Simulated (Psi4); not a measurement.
# B2PLYP/STO-3G (density fitting, density fitting for correlation, sweep point 1) run of C2H4Cl2 (1,2-dichloroethane)

What is the vertical electron affinity of C2H4Cl2 (1,2-dichloroethane) at B2PLYP/STO-3G (density fitting, density fitting for correlation, sweep point 1)? Input form: a Python script.

The results are computed with Psi4 1.11.

## (1) Starting point

C2H4Cl2: 8 atoms, total charge 0, spin state singlet. SMILES: `ClCCCl`. Geometry: relaxed at PBE0-D4/def2-TZVP. This is one conformer, not always the lowest.

Bond lengths: Cl1–C2 1.776 Å, C2–C3 1.504 Å, C3–Cl4 1.776 Å, C2–H5 1.091 Å, C2–H6 1.089 Å, C3–H7 1.091 Å, C3–H8 1.089 Å. Some angles: Cl1–C2–C3 112.5°, C2–C3–Cl4 112.5°, Cl1–C2–H5 107.0°, Cl1–C2–H6 107.4°, C3–C2–H5 109.3°, C3–C2–H6 111.2°, C2–C3–H7 109.3°, C2–C3–H8 111.2°, Cl4–C3–H7 107.0°, Cl4–C3–H8 107.4°.

## (2) The energy at B2PLYP/STO-3G (density fitting, density fitting for correlation, sweep point 1)

Contents of run.py:

```python
import psi4

psi4.set_memory('1600 MB')
psi4.set_num_threads(1)
psi4.set_output_file('c2h4cl2.out', False)

geom = psi4.geometry("""
Cl    -3.86171203     0.27724172    -0.88675398
C     -0.87479202     1.06219616     0.42707810
C      1.18599212    -0.70214664    -0.41997273
Cl     0.81700419    -3.80010696     0.81709868
H     -0.42739936     2.97760366    -0.19260089
H     -1.07778640     1.04142807     2.47504989
H      3.00375747     0.00336371     0.25152255
H      1.23493602    -0.85959862    -2.47145941
units au
symmetry c1
""")

psi4.set_options({
    'basis': 'STO-3G',
    'puream': True,
    'scf_type': 'df',
    'dft_radial_points': 99,
    'dft_spherical_points': 590,
    'num_frozen_docc': 12,
})

e_tot, wfn = psi4.energy("b2plyp", return_wfn=True)
print('E =', round(e_tot, 9))
for k, v in sorted(psi4.core.scalar_variables().items()):
    print(f'{k:45s} {v:18.10f}')
```

On the command line:

```console
$ python run.py
```

c2h4cl2.out, shortened:

```text
[...]
  Running in c1 symmetry.
[...]
  Nuclear repulsion =  203.328104690903416
[...]
  Multiplicity = 1
[...]
  Nalpha       = 25
  Nbeta        = 25
[...]
    Number of basis functions: 32
[...]
   @DF-RKS iter   1:  -987.45653144942173   -1.58264e+00   9.96434e-03 DIIS/ADIIS
[...]
   @DF-RKS iter   5:  -987.53911034805139   -2.58471e-07   8.15445e-07 DIIS
[...]
    Orbital Energies [Eh]
    ---------------------
    Doubly Occupied:
       1A   -101.813820     2A   -101.813816     3A    -10.547560
       4A    -10.546937     5A     -9.722725     6A     -9.722641
       7A     -7.362624     8A     -7.362597     9A     -7.350863
      10A     -7.350776    11A     -7.350718    12A     -7.350602
      13A     -0.973149    14A     -0.898512    15A     -0.788963
      16A     -0.685334    17A     -0.548383    18A     -0.534577
      19A     -0.485779    20A     -0.423310    21A     -0.409813
      22A     -0.315548    23A     -0.308813    24A     -0.301245
      25A     -0.301051
[...]
  @DF-RKS Final Energy:  -987.53911034805139
   => Energetics <=
    Nuclear Repulsion Energy =            203.3281046909034160
    One-Electron Energy =               -1767.8579274752096353
    Two-Electron Energy =                 609.7050743527813665
    DFT Exchange-Correlation Energy =     -32.7143619165266273
    Empirical Dispersion Energy =           0.0000000000000000
    VV10 Nonlocal Energy =                  0.0000000000000000
    Total Energy =                       -987.5391103480513948
[...]
 Multipole Moments:
 ------------------------------------------------------------------------------------
     Multipole            Electronic (a.u.)      Nuclear  (a.u.)        Total (a.u.)
 ------------------------------------------------------------------------------------
 L = 1.  Multiply by 2.5417464519 to convert [e a0] to [Debye]
 Dipole X            :         -3.0426974            3.8673445            0.8246471
 Dipole Y            :         -3.5205588            4.4746982            0.9541394
 Dipole Z            :         -0.0695992            0.0884654            0.0188662
 Magnitude           :                                                    1.2612616
[...]
```

On the terminal:

```text
E = -987.580381454
B2PLYP DOUBLE-HYBRID CORRECTION ENERGY             -0.0412711055
B2PLYP TOTAL ENERGY                              -987.5803814535
CURRENT ENERGY                                   -987.5803814535
CURRENT REFERENCE ENERGY                         -987.5391103481
DD SOLVATION ENERGY                                 0.0000000000
DFT FUNCTIONAL TOTAL ENERGY                      -987.5391103481
DFT TOTAL ENERGY                                 -987.5803814535
DFT VV10 ENERGY                                     0.0000000000
DFT XC ENERGY                                     -32.7143619165
DOUBLE-HYBRID CORRECTION ENERGY                    -0.0412711055
GRID ELECTRONS ALPHA                               24.9999996336
GRID ELECTRONS BETA                                24.9999996336
GRID ELECTRONS TOTAL                               49.9999992672
NUCLEAR REPULSION ENERGY                          203.3281046909
ONE-ELECTRON ENERGY                             -1767.8579274752
PCM POLARIZATION ENERGY                             0.0000000000
PE ENERGY                                           0.0000000000
SCF ITERATION ENERGY                             -987.5391103481
SCF ITERATIONS                                      5.0000000000
SCF TOTAL ENERGY                                 -987.5391103481
TWO-ELECTRON ENERGY                               609.7050743528
XC GRID RADIAL POINTS                              99.0000000000
XC GRID SPHERICAL POINTS                          590.0000000000
XC GRID TOTAL POINTS                           429661.0000000000
```

Wall time 7.8 s (1 thread of Intel Xeon at 2.70GHz, shared host); peak memory 0.53 GiB.

## (3) The doublet anion, same level

Contents of job.py:

```python
import psi4

psi4.set_memory(1600000000)
psi4.set_num_threads(1)
psi4.core.set_output_file('psi4.out', False)

m = psi4.geometry("""
-1 2
Cl    -3.86171203     0.27724172    -0.88675398
C     -0.87479202     1.06219616     0.42707810
C      1.18599212    -0.70214664    -0.41997273
Cl     0.81700419    -3.80010696     0.81709868
H     -0.42739936     2.97760366    -0.19260089
H     -1.07778640     1.04142807     2.47504989
H      3.00375747     0.00336371     0.25152255
H      1.23493602    -0.85959862    -2.47145941
units au
symmetry c1
""")

options = {'basis': 'STO-3G', 'reference': 'uks', 'puream': True, 'scf_type': 'df', 'dft_radial_points': 99, 'dft_spherical_points': 590, 'num_frozen_docc': 12, 'maxiter': 100}
psi4.set_options(options)

e_tot = psi4.energy('B2PLYP')
print(f'total energy {e_tot:.8f} hartree = {e_tot * 27.211386:.5f} eV')
```

On the command line:

```console
$ python job.py
```

psi4.out, shortened:

```text
[...]
  Running in c1 symmetry.
[...]
  Nuclear repulsion =  203.328104690903416
[...]
  Multiplicity = 2
[...]
  Nalpha       = 26
  Nbeta        = 25
[...]
    Number of basis functions: 32
[...]
   @DF-UKS iter   1:  -987.24805750128860   -1.37417e+00   4.26245e-03 ADIIS/DIIS
[...]
   @DF-UKS iter   8:  -987.27038129330947   -3.44994e-09   5.43631e-07 DIIS
[...]
   @S^2 Observed:                7.516318356E-01
[...]
    Orbital Energies [Eh]
    ---------------------
    Alpha Occupied:
       1A   -101.446158     2A   -101.446130     3A    -10.204728
       4A    -10.204164     5A     -9.374243     6A     -9.374163
       7A     -7.013977     8A     -7.013941     9A     -7.002418
      10A     -7.002390    11A     -7.002363    12A     -7.002184
      13A     -0.681285    14A     -0.612816    15A     -0.515591
      16A     -0.417636    17A     -0.270689    18A     -0.256669
      19A     -0.201404    20A     -0.161719    21A     -0.143064
      22A     -0.039893    23A     -0.035837    24A     -0.027522
      25A     -0.024880    26A      0.326119
    Alpha Virtual:
[...]
  @DF-UKS Final Energy:  -987.27038129330947
   => Energetics <=
    Nuclear Repulsion Energy =            203.3281046909034160
    One-Electron Energy =               -1783.2834327139335073
    Two-Electron Energy =                 625.6990290510228760
    DFT Exchange-Correlation Energy =     -33.0140823213023040
    Empirical Dispersion Energy =           0.0000000000000000
    VV10 Nonlocal Energy =                  0.0000000000000000
    Total Energy =                       -987.2703812933094696
[...]
 Multipole Moments:
 ------------------------------------------------------------------------------------
     Multipole            Electronic (a.u.)      Nuclear  (a.u.)        Total (a.u.)
 ------------------------------------------------------------------------------------
 L = 1.  Multiply by 2.5417464519 to convert [e a0] to [Debye]
 Dipole X            :         -3.4573074            3.8673445            0.4100371
 Dipole Y            :         -4.0004949            4.4746982            0.4742033
 Dipole Z            :         -0.0790763            0.0884654            0.0093891
 Magnitude           :                                                    0.6269668
[...]
```

On the terminal:

```text
total energy -987.31114645 hartree = -26866.10471 eV
```

Run time: 13 s. Hardware: 1 thread of Intel Xeon at 2.70GHz, shared host; peak memory 0.53 GiB.

## (4) Summary of results

Level: B2PLYP/STO-3G (density fitting, density fitting for correlation, sweep point 1), 12 core orbitals frozen.

| quantity | value |
| --- | --- |
| singlet C2H4Cl2: total energy | -987.58038 Eh |
| singlet C2H4Cl2: HOMO energy (SCF part's orbitals) | -8.19 eV |
| singlet C2H4Cl2: LUMO energy (SCF part's orbitals) | 5.78 eV |
| singlet C2H4Cl2: HOMO–LUMO gap (SCF part's orbitals) | 13.97 eV |
| doublet anion: total energy | -987.31115 Eh |
| doublet anion: HOMO energy (SCF part's orbitals) (highest over α and β) | 8.87 eV |
| doublet anion: LUMO energy (SCF part's orbitals) (lowest over α and β) | 13.13 eV |
| doublet anion: ⟨S²⟩ | 0.752 |
| vertical electron affinity (to the doublet anion) | -7.326 eV |

What this shows: The anion lies 7.33 eV (169 kcal/mol) above the neutral: the electron isn't bound at this level, and such a value depends on the basis. Without diffuse functions anions come out too high. In a minimal basis such a difference can be off by several eV, whatever the method. The HOMO (doublet anion) lies at positive energy, 8.87 eV; only total energies tell whether the electron is bound.
